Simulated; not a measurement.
Input file:

```yaml
crystal:
  periodic: [false, false, false]
  atoms:
    - {symbol: Si, position_ang: [0.000000, -0.064390, -0.007238]}
    - {symbol: H, position_ang: [0.000000, 0.791252, -0.881084]}
    - {symbol: H, position_ang: [0.000000, 1.002914, 1.082774]}
basis:
  gaussian: {orbitals: def2-TZVP}
magnetization: {spin_polarized: true, initial_magnetization: 0}
correlation: {method: mp2, electrons: valence}
```

```sh
$ dft run in.yaml --threads 1 --pin off --events-out ev --progress --plain --max-ram 2393MiB
```

(1) Roughly how long does this take on 1 thread of Arm Neoverse V1, shared host, and how much host memory?

```
317 factors; integrals over basis functions are off by at most 9.9e-4 eV
mean field evaluation 1: about -7890.5619 eV, gradient 5.9e0 eV
mean field evaluation 2: about -7890.5663 eV, gradient 5.9e0 eV
mean field evaluation 4: about -7890.9305 eV, gradient 3.0e-1 eV
mean field evaluation 8: about -7890.9315 eV, gradient 1.3e-3 eV
mean field evaluation 16: about -7891.0750 eV, gradient 2.5e-1 eV
mean field evaluation 32: about -7890.9315 eV, gradient 5.1e-3 eV
mean field -7891.07887157 eV, -289.9917997647 hartree, gradient 2.2e-6 eV, S^2 0.466800; 2 other end points of the search recorded, 0 dependent functions left out
5 core orbitals not correlated: weight in the atoms' cores, before any rotation towards them, 1.000 or more for the frozen orbitals, at most 0.000 for the correlated occupied ones
reference -7891.07887157 eV, -289.9917997647 hartree; 3, 3 occupied and 41, 41 virtual orbitals, 317 factors
second order -2.46412350 eV of doubles, -0.00000000 eV of singles
Total energy: -7893.54299507 eV, -290.0823546330 hartree
```

Answers

(1) 0.33 s wall and 0.14 GiB.
